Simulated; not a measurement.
System: 1T (CdI2-type) TaS2 (undistorted form, which takes a superstructure on cooling). Method: r²SCAN-D4 (PAW).

Run with plane-wave cutoff 500 eV, 12×12×6 k mesh (along the axes of the cell as run), Fermi–Dirac smearing 0.05 eV, scalar-relativistic PAW data made under PBE.

Computed at the level's own relaxed cell.

### Question
Estimate the volume per atom, equilibrium lattice constant a and c axis length that the calculation returns.

### Answer

- volume per atom = 19.77 Å³/atom
- equilibrium lattice constant a = 3.372 Å
- c axis length = 6.023 Å

Spin–orbit coupling is not included.

Static lattice: no zero-point or thermal effects.
